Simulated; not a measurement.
Input (PBE-QIDH/def2-TZVPD):

Input:
```yaml
crystal:
  periodic: [false, false, false]
  atoms:
    - {symbol: O, position_ang: [0.05230881, -0.67057054, 0.10712734]}
    - {symbol: C, position_ang: [-0.06030901, 0.67760296, -0.04419087]}
    - {symbol: C, position_ang: [1.37272476, -1.17986554, 0.01616680]}
    - {symbol: C, position_ang: [-1.44671800, 1.19660655, -0.00721166]}
    - {symbol: H, position_ang: [0.71276390, 1.16106688, -0.63684807]}
    - {symbol: H, position_ang: [1.30577715, -2.26075463, 0.11899958]}
    - {symbol: H, position_ang: [1.81883767, -0.93384930, -0.95344006]}
    - {symbol: H, position_ang: [2.00154543, -0.77313859, 0.81351599]}
    - {symbol: H, position_ang: [-2.04587074, 0.85259076, -0.86374707]}
    - {symbol: H, position_ang: [-1.96391863, 0.86558883, 0.89724905]}
    - {symbol: H, position_ang: [-1.44179168, 2.28699647, -0.02133387]}
basis:
  gaussian:
    orbitals: def2-TZVPD
hamiltonian:
  xc: {name: PBE-QIDH}
magnetization: {spin_polarized: true, initial_magnetization: 1}
correlation: {electrons: outside_noble_gas}
```

Output:

```
Functional definition: PBE-QIDH
integrals: 0.45 GiB planned
1488 factors; integrals over basis functions are off by at most 1.0e-3 eV
mean field: 1.57 GiB planned
mean field evaluation 1: about -5254.7353 eV, gradient 2.6e1 eV
mean field evaluation 2: about -5254.7877 eV, gradient 2.6e1 eV
mean field evaluation 4: about -5257.9102 eV, gradient 3.4e0 eV
mean field evaluation 8: about -5257.9698 eV, gradient 1.7e-1 eV
mean field evaluation 16: about -5257.9704 eV, gradient 4.1e-4 eV
mean field -5257.97035136 eV, -193.2268464320 hartree, gradient 1.5e-6 eV, S^2 0.757894; 0 other end points of the search recorded, 0 dependent functions left out
4 core orbitals not correlated
reference -5257.97036596 eV, -193.2268469686 hartree; 13, 12 occupied and 197, 198 virtual orbitals, 1488 factors
second order -22.03802013 eV of doubles, -0.00000000 eV of singles
Total energy: -5265.31637267 eV, -193.4968077359 hartree
```

It need not be the lowest isomer of its formula.
